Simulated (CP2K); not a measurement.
# C2H2F3 (SMILES F[CH]C(F)F): GFN2-xTB

Aim: the vertical electron affinity of C2H2F3 at GFN2-xTB, from 2 runs. 

Program for the calculation: CP2K 2026.2.

## Step 1: The system as given

C2H2F3 has 7 atoms, charge 0, and is taken as a doublet. As SMILES, `F[CH]C(F)F`. Geometry: relaxed at GFN2-xTB. This is one conformer, not always the lowest.

Bond lengths: F1–C2 1.329 Å, C2–C3 1.473 Å, C3–F4 1.365 Å, C3–F5 1.364 Å, C2–H6 1.074 Å, C3–H7 1.101 Å. Angles: F1–C2–C3 118.2°, C2–C3–F4 111.5°, C2–C3–F5 111.4°, F4–C3–F5 104.6°, F1–C2–H6 116.3°, C3–C2–H6 125.5°, C2–C3–H7 112.5°, F4–C3–H7 108.1°, F5–C3–H7 108.3°.

## Step 2: Energy and forces at GFN2-xTB

Contents of molecule.pdb:

```
HETATM    1 F    MOL A   1      -1.596  -1.006   0.226  1.00  0.00           F
HETATM    2 C    MOL A   1      -0.859   0.053  -0.094  1.00  0.00           C
HETATM    3 C    MOL A   1       0.602  -0.041   0.072  1.00  0.00           C
HETATM    4 F    MOL A   1       1.253   0.148  -1.113  1.00  0.00           F
HETATM    5 F    MOL A   1       1.074   0.947   0.885  1.00  0.00           F
HETATM    6 H    MOL A   1      -1.391   0.910  -0.462  1.00  0.00           H
HETATM    7 H    MOL A   1       0.918  -1.011   0.486  1.00  0.00           H
END
```

Contents of run.inp:

```
&GLOBAL
  PROJECT run
  RUN_TYPE ENERGY_FORCE
  PRINT_LEVEL MEDIUM
&END GLOBAL
&FORCE_EVAL
  METHOD Quickstep
  &DFT
    CHARGE 0
    MULTIPLICITY 2
    UKS T
    ! Quickstep
    &QS
      METHOD XTB
      EPS_DEFAULT 1.0E-10
      &XTB
        GFN_TYPE TBLITE
        &TBLITE
          METHOD GFN2
        &END TBLITE
        CHECK_ATOMIC_CHARGES F
      &END XTB
    &END QS
    &POISSON
      PERIODIC NONE
      POISSON_SOLVER ANALYTIC
    &END POISSON
    &SCF
      SCF_GUESS ATOMIC
      EPS_SCF 1.0E-06
      MAX_SCF 150
      ADDED_MOS 4
      &DIAGONALIZATION
        ALGORITHM STANDARD
      &END DIAGONALIZATION
      &MIXING
        METHOD DIRECT_P_MIXING
        ALPHA 0.4
      &END MIXING
    &END SCF
    ! extra output
    &PRINT
      &MOMENTS
        PERIODIC F
        REFERENCE COM
        MAX_MOMENT 1
      &END MOMENTS
      &MO ON
        ENERGIES T
        OCCUPATION_NUMBERS T
        NDIGITS 6
        &EACH
          QS_SCF 0
        &END EACH
        ADD_LAST NUMERIC
      &END MO
      &HIRSHFELD OFF
      &END HIRSHFELD
    &END PRINT
  &END DFT
  ! structure
  &SUBSYS
    ! box in angstrom
    &CELL
      ABC [angstrom] 12.8 12 12
      PERIODIC NONE
    &END CELL
    &TOPOLOGY
      COORD_FILE_NAME molecule.pdb
      COORD_FILE_FORMAT PDB
      CONN_FILE_FORMAT OFF
      &CENTER_COORDINATES
      &END CENTER_COORDINATES
    &END TOPOLOGY
  &END SUBSYS
  ! extra output
  &PRINT
    &FORCES ON
    &END FORCES
  &END PRINT
&END FORCE_EVAL
```

Command:

```bash
$ OMP_NUM_THREADS=1 cp2k.psmp run.inp > run.out
```

The log of the run:

```text
CP2K| version string:                                       CP2K version 2026.2
[...]
 GLOBAL| Method name                                                        CP2K
[...]
 GLOBAL| Run type                                                   ENERGY_FORCE
[...]
                             - Atoms:                                          7
[...]
                             - Spherical basis functions:                     22
[...]
 Number of electrons:                                                         16
[...]
  *** SCF run converged in    12 steps ***
[...]
  Fermi energy:                                                -0.38950296185080
[...]
 TB_DIPOLE| Moment [Debye]         -1.00262829      -0.44709401       0.13145655
 TB_DIPOLE| Derivative [a.u.]       0.00000000       0.00000000       0.00000000
[...]
 ENERGY| Total FORCE_EVAL ( QS ) energy [hartree]            -19.417415066918192
 FORCES| Atomic forces [hartree/bohr]
 FORCES|   Atom     x               y               z               |f|
 FORCES|      1 -1.01735578E-03 -1.56618481E-03  5.19807635E-04   1.93859424E-03
 FORCES|      2 -1.21799020E-03  1.53237011E-03 -6.68227171E-04   2.06837759E-03
 FORCES|      3  4.10636169E-03  7.07339190E-04 -2.12495642E-05   4.16689172E-03
 FORCES|      4 -8.39898894E-04 -3.81454783E-04  7.68375777E-04   1.20055789E-03
 FORCES|      5 -7.32187743E-04 -9.20084765E-04 -3.48852657E-04   1.22652071E-03
 FORCES|      6 -2.97285669E-04  4.39816344E-04 -2.22283230E-04   5.75523257E-04
 FORCES|      7 -1.64340607E-06  1.88198709E-04 -2.75707896E-05   1.90214624E-04
 FORCES| Sum    -1.06319576E-17 -1.27637701E-16 -6.85283536E-17
 FORCES| Total atomic force                                       1.45260306E-16
[...]
```

Run time: 0.22 s. Hardware: 1 thread of Arm Neoverse V2, shared host.

## Step 3: The singlet anion, same level

molecule.pdb is that of step 2.

Contents of gas.inp:

```
&GLOBAL
  PROJECT_NAME gas
  RUN_TYPE ENERGY_FORCE
  PRINT_LEVEL MEDIUM
&END GLOBAL
&FORCE_EVAL
  METHOD QS
  &DFT
    CHARGE -1
    MULTIPLICITY 1
    # Quickstep
    &QS
      METHOD XTB
      EPS_DEFAULT 1.0E-10
      &XTB
        GFN_TYPE TBLITE
        &TBLITE
          METHOD GFN2
        &END TBLITE
        CHECK_ATOMIC_CHARGES F
      &END XTB
    &END QS
    # no periodic images
    &POISSON
      PERIODIC NONE
      POISSON_SOLVER ANALYTIC
    &END POISSON
    # SCF settings
    &SCF
      SCF_GUESS ATOMIC
      EPS_SCF 1.0E-06
      MAX_SCF 150
      ADDED_MOS 8
      &DIAGONALIZATION
        ALGORITHM STANDARD
      &END DIAGONALIZATION
      &MIXING
        METHOD DIRECT_P_MIXING
        ALPHA 0.4
      &END MIXING
      &SMEAR ON
        METHOD FERMI_DIRAC
        ELECTRONIC_TEMPERATURE [K] 300
      &END SMEAR
    &END SCF
    &PRINT
      &MOMENTS
        PERIODIC F
        REFERENCE COM
        MAX_MOMENT 1
      &END MOMENTS
      &MO ON
        ENERGIES T
        OCCUPATION_NUMBERS T
        NDIGITS 6
        &EACH
          QS_SCF 0
        &END EACH
        ADD_LAST NUMERIC
      &END MO
      &HIRSHFELD OFF
      &END HIRSHFELD
    &END PRINT
  &END DFT
  # atoms, cell and kinds
  &SUBSYS
    # box in angstrom
    &CELL
      ABC [angstrom] 12.8 12 12
      PERIODIC NONE
    &END CELL
    &TOPOLOGY
      COORD_FILE_NAME molecule.pdb
      COORD_FILE_FORMAT PDB
      CONN_FILE_FORMAT OFF
      &CENTER_COORDINATES
      &END CENTER_COORDINATES
    &END TOPOLOGY
  &END SUBSYS
  # extra output
  &PRINT
    &FORCES ON
    &END FORCES
  &END PRINT
&END FORCE_EVAL
```

Command:

```bash
$ OMP_NUM_THREADS=1 cp2k.psmp -i gas.inp > gas.out 2>&1
```

The log of the run:

```text
CP2K| version string:                                       CP2K version 2026.2
[...]
 GLOBAL| Method name                                                        CP2K
[...]
 GLOBAL| Run type                                                   ENERGY_FORCE
[...]
                             - Atoms:                                          7
[...]
                             - Spherical basis functions:                     22
[...]
 Number of electrons:                                                         32
[...]
  *** SCF run converged in    11 steps ***
[...]
  Fermi energy:                                                 0.24560780320005
[...]
 TB_DIPOLE| Moment [Debye]          1.99643034      -0.22597704       0.29482243
 TB_DIPOLE| Derivative [a.u.]       0.00000000       0.00000000       0.00000000
[...]
 ENERGY| Total FORCE_EVAL ( QS ) energy [hartree]            -19.619241106353602
 FORCES| Atomic forces [hartree/bohr]
 FORCES|   Atom     x               y               z               |f|
 FORCES|      1 -4.82622064E-02 -6.93028205E-02  2.08673245E-02   8.69917624E-02
 FORCES|      2  7.64018789E-02  5.46915933E-02 -1.14214684E-02   9.46512938E-02
 FORCES|      3 -1.02237978E-01 -2.69593228E-02  2.99612454E-03   1.05775167E-01
 FORCES|      4  3.81393956E-02  1.17271194E-02 -2.90476748E-02   4.93549008E-02
 FORCES|      5  3.25430218E-02  2.94210137E-02  1.72404858E-02   4.71368080E-02
 FORCES|      6  2.51152600E-03 -2.37828300E-04 -1.44299827E-04   2.52688495E-03
 FORCES|      7  9.04361749E-04  6.60245243E-04 -4.90491816E-04   1.22244680E-03
 FORCES| Sum     8.95550994E-17  3.67544536E-17  1.10046521E-16
 FORCES| Total atomic force                                       1.46564806E-16
[...]
```

Run time: 0.22 s. Hardware: 1 thread of Arm Neoverse V2, shared host.

## Step 4: What came out

Level: GFN2-xTB.

```
                                                 quantity         value
                             doublet C2H2F3: total energy  -19.41742 Eh
doublet C2H2F3: dipole moment (from atomic charges alone)        1.11 D
       doublet C2H2F3: HOMO energy (highest over α and β)     -11.06 eV
        doublet C2H2F3: LUMO energy (lowest over α and β)     -10.13 eV
                 doublet C2H2F3: largest force on an atom    0.214 eV/Å
                              singlet anion: total energy  -19.61924 Eh
                               singlet anion: HOMO energy      -0.91 eV
                               singlet anion: LUMO energy       7.56 eV
                             singlet anion: HOMO–LUMO gap       8.47 eV
                  singlet anion: largest force on an atom    5.439 eV/Å
        vertical electron affinity (to the singlet anion)      5.492 eV
```

In words: At fixed nuclei the extra electron is bound by 5.49 eV (530 kJ/mol). A minimal valence basis can't be trusted even for the sign of an electron affinity. xTB total energies overstate such differences by several eV unless an empirical shift is taken off; none is applied here. The dipole (doublet C2H2F3) comes from point charges on the atoms alone, without atomic dipoles, so it is partial.
